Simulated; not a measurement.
**How far each method lies from UCCSDT(Q) for Al–Si–AlH⁺, triplet**

Geometry: that of the Al–Si–AlH, quartet, kept fixed.

| atom | x (Å) | y (Å) | z (Å) |
| --- | --- | --- | --- |
| Al | 0.0000 | 0.0000 | -3.4776 |
| Si | 0.0000 | 0.0000 | -0.9387 |
| Al | 0.0000 | 0.0000 | 1.4173 |
| H | 0.0000 | 0.0000 | 2.9990 |

Basis cc-pVDZ. Correlated methods freeze the noble-gas cores, which leaves 10 electrons in 44 orbitals. Prefix R: restricted or restricted open-shell reference; prefix U: unrestricted.

Full CI isn't at hand for all of this; UCCSDT(Q) serves as the reference, and is uncertain by the last step of the cluster series or more. The frozen core follows each run's orbitals, which can shift R against U totals by a few meV.

```
UHF ⟨S²⟩                          : 2.069
T1 diagnostic (RCCSD)             : 0.0270
largest doubles amplitude (RCCSD) : 0.065
T1 diagnostic (UCCSD)             : 0.0297
```

Task: From what is known of these methods and the diagnostics, rank them by the size of their error in total energy against UCCSDT(Q) in cc-pVDZ, smallest first (an estimate: the text doesn't fix the numbers).
A. UCCSD
B. UHF
C. UCCSD(T)
D. RCCSDT
E. RMP2

Result: D (17 meV), C (69 meV), A (270 meV), E (1384 meV), B (5339 meV).

All errors are against UCCSDT(Q) in cc-pVDZ. Within each family the higher level lies nearer, as is usual though not guaranteed.

Time and hardware: 117 timed runs behind this (inputs of 4 atoms) took 1.9 s to 3.6 min of wall time each (median 17 s), on one thread of Arm Neoverse V1. Among them: CCSD(T)/cc-pVDZ (14 runs), 8.5 to 39 s each; CCSDT(Q)/cc-pVDZ (14 runs), 48 s to 3.6 min each. Each time covers all that its run computed. The hosts were shared, so the times are rough. The program was a development build.
